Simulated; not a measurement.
Reactions of C5H8O (`CC1=C(O)CC1`).

Computed with an electronic-structure code on PBE0-D4/def2-TZVP structures; ΔE is electronic, products minus reactants. CCSD(T)/CBS adds triple-zeta CCSD(T) − MP2 to the extrapolated MP2 energy (def2 sets, frozen cores). This one scheme is used for every species, atoms too. DFT in def2-TZVPP. Open shells (•) are unrestricted, without spin–orbit coupling. Spin–orbit coupling would lower the free atoms: a little for C, O. One conformer a species, not always the lowest.

```csv
reaction,B2PLYP (kJ/mol),r2SCAN-D4 (kJ/mol),CCSD(T)/CBS(def2) (kJ/mol)
`CC1=C(O)CC1` + H–F → `CC1=C(F)CC1` + H₂O,7,6,10
`CC1=C(O)CC1` → `C=C1OC1(C)C`,36,30,44
`CC1=C(O)CC1` → `C#CCOCC`,93,115,100
`CC1=C(O)CC1` → `CC1C=COC1`,-43,-43,-45
`CC1=C(O)CC1` → 5 C• + 8 H• + O•,5825,5906,5873
`CC1=C(O)CC1` → `C=CCOC=C`,30,41,37
`CC1=C(O)CC1` → `CC(=O)C1CC1`,-60,-64,-52
`CC1=C(O)CC1` → `C=CC1(C)CO1`,44,46,44
`CC1=C(O)CC1` → `C=C(C=O)CC`,-68,-58,-59
`CC1=C(O)CC1` → `C=CCC1CO1`,57,59,58
```

Largest T1 diagnostic: 0.013, for `C=C(C=O)CC`.

Wall times of runs on species here: CCSD(T)/def2-TZVPP single point (12 runs), 0.25 s to 21 min each. They ran on 2 to 4 threads of various Arm Neoverse and Intel Xeon processors (where recorded). Some shared hosts; development build.
